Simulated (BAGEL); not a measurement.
# One shape, several levels: singlet [BNH3]+

Aim: a comparison of 3 runs (HF/6-31G*, B3LYP/6-31G*, PBE0/def2-TZVPP) of singlet [BNH3]+. 

The results are computed with BAGEL 1.2.2.

17 further runs of the same task are left out: 17 set aside as unsound or not needed.

### 1 The molecule

[BNH3]+ has 5 atoms, charge +1, and is taken as a singlet. SMILES of the parent species: `B[NH]`. Geometry: relaxed at PBE0-D4/def2-TZVP. That shape belongs to the parent species and isn't relaxed for this state.

Bond lengths: B1–N2 1.329 Å, B1–H3 1.210 Å, B1–H4 1.204 Å, N2–H5 0.999 Å. Angles: B1–N2–H5 163.9°, N2–B1–H3 118.8°, N2–B1–H4 121.2°, H3–B1–H4 119.9°.

### 2 A single-point energy at HF/6-31G(d) (density fitting with qzvpp-jkfit, spherical functions) (run 1)

The input, input.json:

```json
{ "bagel" : [

{
  "title" : "molecule",
  "basis" : "6-31gs.json",
  "df_basis" : "qzvpp-jkfit",
  "angstrom" : true,
  "geometry" : [
    { "atom" : "B", "xyz" : [      -0.310800,      -0.370100,      -0.091600 ] },
    { "atom" : "N", "xyz" : [       0.531200,       0.655200,      -0.019800 ] },
    { "atom" : "H", "xyz" : [      -0.414800,      -1.107400,       0.862500 ] },
    { "atom" : "H", "xyz" : [      -0.964100,      -0.573100,      -1.081900 ] },
    { "atom" : "H", "xyz" : [       1.208400,       1.321700,       0.289300 ] }
  ]
},

{
  "title" : "hf",
  "charge" : 1
},

{
  "title" : "print",
  "file" : "orbitals.molden",
  "orbitals" : true
}

]}
```

The basis set 6-31G* is read from a file made from the Basis Set Exchange's data (not shown).

Launch:

```bash
$ BAGEL_NUM_THREADS=1 BAGEL input.json > input.out
```

Standard output:

```text
* using 1 threads per process

  ===============================================================
  ===============================================================

  *** Geometry ***

  { "atom" : "B", "xyz" : [     -0.587327,     -0.699388,     -0.173099 ] },
  { "atom" : "N", "xyz" : [      1.003823,      1.238149,     -0.037417 ] },
  { "atom" : "H", "xyz" : [     -0.783858,     -2.092683,      1.629889 ] },
  { "atom" : "H", "xyz" : [     -1.821885,     -1.083002,     -2.044495 ] },
  { "atom" : "H", "xyz" : [      2.283545,      2.497651,      0.546698 ] },

  Number of auxiliary basis functions:      206

  Since a DF basis is specified, we compute 2- and 3-index integrals:
    o Being stored without compression. Storage requirement is 0.002 GB

  Number of basis functions:       34
  Number of electrons      :       15

    * METHOD: MOLECULE                             0.03

  *** RHF ***

  === Nuclear Repulsion ===
    27.1481358065

      * DIIS with orbital gradients will be used.

  === RHF iteration (6-31gs.json) ===
      0        -80.28350359          0.04210548           0.00
      1        -80.34980360          0.03580620           0.00
      2        -80.43799171          0.00606896           0.00
      3        -80.44715119          0.00259595           0.00
      4        -80.44934245          0.00063716           0.00
      5        -80.44943994          0.00008472           0.00
      6        -80.44944092          0.00001888           0.00
      7        -80.44944099          0.00000618           0.00
      8        -80.44944100          0.00000316           0.00
      9        -80.44944100          0.00000132           0.00
     10        -80.44944100          0.00000039           0.00
     11        -80.44944100          0.00000017           0.00
     12        -80.44944100          0.00000014           0.00
     13        -80.44944100          0.00000011           0.00
     14        -80.44944100          0.00000004           0.00
     15        -80.44944100          0.00000001           0.00
     16        -80.44944100          0.00000001           0.00
    * SCF iteration converged.

    * Permanent dipole moment:
           (   -0.284640,    -0.258809,    -0.164545) a.u.

    * METHOD: HF                                   0.07

    * METHOD: PRINT                                0.00

  ===============================================================
```

Run time: 0.22 s. Hardware: 1 thread of Arm Neoverse V1, shared host.

### 3 The energy at B3LYP/6-31G(d) (density fitting with qzvpp-jkfit, spherical functions) (run 2)

Edit input.json of step 2 so:

```diff
@@ -16,12 +16,5 @@
 
-{
-  "title" : "hf",
-  "charge" : 1
-},
+{ "title" : "ks", "xc_func" : "b3lyp", "charge" : 1 },
 
-{
-  "title" : "print",
-  "file" : "orbitals.molden",
-  "orbitals" : true
-}
+{ "title" : "print", "file" : "orbitals.molden", "orbitals" : true }
```

The basis set 6-31G* is read from a file made from the Basis Set Exchange's data (not shown).

Launch:

```bash
$ BAGEL_NUM_THREADS=1 BAGEL input.json > input.out
```

Standard output:

```text
* using 1 threads per process

  ===============================================================
  ===============================================================

  *** Geometry ***

  { "atom" : "B", "xyz" : [     -0.587327,     -0.699388,     -0.173099 ] },
  { "atom" : "N", "xyz" : [      1.003823,      1.238149,     -0.037417 ] },
  { "atom" : "H", "xyz" : [     -0.783858,     -2.092683,      1.629889 ] },
  { "atom" : "H", "xyz" : [     -1.821885,     -1.083002,     -2.044495 ] },
  { "atom" : "H", "xyz" : [      2.283545,      2.497651,      0.546698 ] },

  Number of auxiliary basis functions:      206

  Since a DF basis is specified, we compute 2- and 3-index integrals:
    o Being stored without compression. Storage requirement is 0.002 GB

  Number of basis functions:       34
  Number of electrons      :       15

    * METHOD: MOLECULE                             0.03

  *** Kohn-Sham DFT ***

    * Removing 6808 points whose weight is below 1.00e-10
    * Grid points: 67722

  === Nuclear Repulsion ===
    27.1481358065

       - DIIS with orbital gradients will be used.

  === KS iteration (b3lyp / 6-31gs.json) ===
      0        -69.40476542          0.17595148           0.07
      1        -67.22993346          0.17382311           0.06
      2        -70.10580948          0.19132501           0.05
      3        -79.87870968          0.10703383           0.05
      4        -80.03685204          0.09607231           0.05
      5        -79.88662063          0.10228092           0.05
      6        -80.03443401          0.10140865           0.05
      7        -79.27828907          0.13477641           0.05
      8        -80.96547003          0.00577863           0.05
      9        -80.96752370          0.00477470           0.05
     10        -80.96884849          0.00220471           0.05
     11        -80.96913444          0.00090118           0.05
     12        -80.96918417          0.00021936           0.05
     13        -80.96918750          0.00004933           0.05
     14        -80.96918769          0.00000495           0.05
     15        -80.96918770          0.00000146           0.05
     16        -80.96918770          0.00000079           0.05
     17        -80.96918770          0.00000028           0.05
     18        -80.96918770          0.00000006           0.05
     19        -80.96918770          0.00000002           0.05
     20        -80.96918770          0.00000001           0.05
     21        -80.96918770          0.00000000           0.05
    * SCF iteration converged.

    * Permanent dipole moment:
           (   -0.025101,     0.061888,    -0.149435) a.u.

    * METHOD: KS                                   1.36

    * METHOD: PRINT                                0.00

  ===============================================================
```

Wall time 1.5 s (1 thread of Arm Neoverse V1, shared host); peak memory 0.13 GiB.

### 4 A single-point energy at PBE0/def2-TZVPP (density fitting with qzvpp-jkfit) (run 3)

The input, input.json:

```json
{ "bagel" : [

{
  "title" : "molecule",
  "basis" : "tzvpp",
  "df_basis" : "qzvpp-jkfit",
  "angstrom" : "true",
  "geometry" : [
    { "atom" : "B", "xyz" : [   -0.310800,   -0.370100,   -0.091600 ] },
    { "atom" : "N", "xyz" : [    0.531200,    0.655200,   -0.019800 ] },
    { "atom" : "H", "xyz" : [   -0.414800,   -1.107400,    0.862500 ] },
    { "atom" : "H", "xyz" : [   -0.964100,   -0.573100,   -1.081900 ] },
    { "atom" : "H", "xyz" : [    1.208400,    1.321700,    0.289300 ] }
  ]
},
{ "title" : "ks", "xc_func" : "pbe0", "charge" : 1 },
{ "title" : "print", "file" : "orbitals.molden", "orbitals" : "true" }

]}
```

Launch:

```bash
$ BAGEL_NUM_THREADS=1 BAGEL input.json > input.out
```

Standard output:

```text
* using 1 threads per process

  ===============================================================
  ===============================================================

  *** Geometry ***

  { "atom" : "B", "xyz" : [     -0.587327,     -0.699388,     -0.173099 ] },
  { "atom" : "N", "xyz" : [      1.003823,      1.238149,     -0.037417 ] },
  { "atom" : "H", "xyz" : [     -0.783858,     -2.092683,      1.629889 ] },
  { "atom" : "H", "xyz" : [     -1.821885,     -1.083002,     -2.044495 ] },
  { "atom" : "H", "xyz" : [      2.283545,      2.497651,      0.546698 ] },

  Number of auxiliary basis functions:      206

  Since a DF basis is specified, we compute 2- and 3-index integrals:
    o Being stored without compression. Storage requirement is 0.018 GB

  Number of basis functions:      104
  Number of electrons      :       15

    * METHOD: MOLECULE                             0.07

  *** Kohn-Sham DFT ***

    * Removing 6808 points whose weight is below 1.00e-10
    * Grid points: 67722

  === Nuclear Repulsion ===
    27.1481358065

       - DIIS with orbital gradients will be used.

  === KS iteration (pbe0 / tzvpp) ===
      0        -63.43079237          0.13985905           0.17
      1        -66.15557397          0.10656366           0.18
      2        -68.17473019          0.13092832           0.18
      3        -78.68984588          0.07806485           0.18
      4        -79.63098246          0.06007409           0.18
      5        -79.93691351          0.05441573           0.18
      6        -80.06522755          0.05073649           0.17
      7        -79.41234302          0.07223396           0.18
      8        -80.83951744          0.01429144           0.17
      9        -80.88091645          0.00517616           0.18
     10        -80.88606199          0.00226285           0.17
     11        -80.88724707          0.00027009           0.18
     12        -80.88725562          0.00018799           0.17
     13        -80.88726388          0.00000983           0.17
     14        -80.88726391          0.00000108           0.17
     15        -80.88726391          0.00000015           0.17
     16        -80.88726391          0.00000005           0.17
     17        -80.88726391          0.00000001           0.17
    * SCF iteration converged.

    * Permanent dipole moment:
           (    0.014523,     0.108043,    -0.142637) a.u.

    * METHOD: KS                                   3.48

    * METHOD: PRINT                                0.03

  ===============================================================
```

It took 3.9 s on 1 thread of Arm Neoverse V1, shared host; peak memory 0.33 GiB.

### 5 Overview of the runs

```
run                                                                 level  energy (Eh)  HOMO energy (eV)  LUMO energy (eV)  HOMO–LUMO gap (eV)  wall time
  1     HF/6-31G* (density fitting with qzvpp-jkfit, spherical functions)   -80.449441            -21.65             -8.64               13.02     0.22 s
  2  B3LYP/6-31G* (density fitting with qzvpp-jkfit, spherical functions)   -80.969188            -17.09            -13.39                3.70      1.5 s
  3                    PBE0/def2-TZVPP (density fitting with qzvpp-jkfit)   -80.887264            -17.45            -13.17                4.27      3.9 s
```

### 6 Outcome

```
            quantity         value
 run 3: total energy  -80.88726 Eh
  run 3: HOMO energy     -17.45 eV
  run 3: LUMO energy     -13.17 eV
run 3: HOMO–LUMO gap       4.27 eV
```

What this shows: The HOMO–LUMO gap runs from 3.70 eV (B3LYP/6-31G*) to 13.02 eV (HF/6-31G*). Exact exchange widens orbital gaps. Totals of different functionals can't be ranked against each other. All runs together took 5.7 s, the longest 3.9 s.
